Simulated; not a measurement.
in.yaml

```yaml
crystal:
  periodic: [false, false, false]
  atoms:
    - {symbol: Ge, position_ang: [0.000000, -0.068685, 0.621772]}
    - {symbol: O, position_ang: [0.000000, 0.226948, -2.908872]}
    - {symbol: H, position_ang: [0.000000, 1.347545, 1.363857]}
basis:
  gaussian: {orbitals: cc-pVDZ}
magnetization: {spin_polarized: false, initial_magnetization: 1}
correlation: {active_space: {window: {electrons: 17, orbitals: 10}, states: [{multiplicity: 2, weights: [1, 1, 1, 1]}, {multiplicity: 4, weights: [1]}]}}
```

```sh
$ dft run in.yaml --threads 1 --pin off --events-out ev --progress --plain --max-ram 2393MiB
```

Log:

```
810 factors; integrals over basis functions are off by at most 1.3e-7 eV
mean field evaluation 1: about -58489.7026 eV, gradient 6.9e1 eV
mean field evaluation 2: about -58489.7056 eV, gradient 6.9e1 eV
mean field evaluation 4: about -58492.5332 eV, gradient 6.0e1 eV
mean field evaluation 8: about -58492.5336 eV, gradient 6.0e1 eV
mean field evaluation 16: about -58518.8532 eV, gradient 1.1e-1 eV
mean field evaluation 32: about -58518.7949 eV, gradient 1.2e-1 eV
mean field evaluation 64: about -58518.8527 eV, gradient 1.5e-1 eV
mean field evaluation 96: about -58518.8192 eV, gradient 7.0e-1 eV
mean field evaluation 128: about -58518.6725 eV, gradient 1.7e-1 eV
mean field evaluation 160: about -58518.8364 eV, gradient 8.7e-2 eV
mean field evaluation 192: about -58518.7956 eV, gradient 1.9e0 eV
mean field evaluation 224: about -58518.7786 eV, gradient 5.2e-1 eV
mean field evaluation 256: about -58518.7946 eV, gradient 2.8e-5 eV
mean field evaluation 288: about -58514.5321 eV, gradient 1.1e1 eV
mean field evaluation 320: about -58515.0181 eV, gradient 5.6e-1 eV
mean field evaluation 352: about -58517.7897 eV, gradient 1.7e0 eV
mean field evaluation 384: about -58516.2455 eV, gradient 2.5e1 eV
mean field -58518.85413434 eV, -2150.5282239330 hartree, gradient 1.2e-6 eV, S^2 0.750000; 21 other end points of the search recorded, 0 dependent functions left out
reference -58518.85413434 eV, -2150.5282239330 hartree; 21, 20 occupied and 25, 26 virtual orbitals, 810 factors
state -58522.10595098 eV, -2150.6477259904 hartree
state -58522.00838734 eV, -2150.6441405929 hartree
state -58522.00267392 eV, -2150.6439306285 hartree
state -58519.88628063 eV, -2150.5661546094 hartree
state -58522.10037475 eV, -2150.6475210676 hartree
2 active orbitals were swapped for others, from the solution at -58517.33826344 eV, -2150.4725167049 hartree to that at -58521.62073352 eV, -2150.6298945778 hartree; typed "places" are swapped only where nearly empty or full, and so, without "given_window_search", are "orbital_numbers", "shells" and a window whose orbitals a file names under [Active]
Total energy: -58521.62073352 eV, -2150.6298945778 hartree
```

Natural occupations, averaged over the states: 2.0000 2.0000 2.0000 2.0000 2.0000 2.0000 1.5999 1.2035 1.2001 0.9966.

The total printed last is the weighted mean of the 5 states, 0.485 eV above the lowest of them, and is no single state's energy.

Ran on 1 thread of Arm Neoverse V2, shared host: 59 s wall, 0.13 GiB peak host memory.
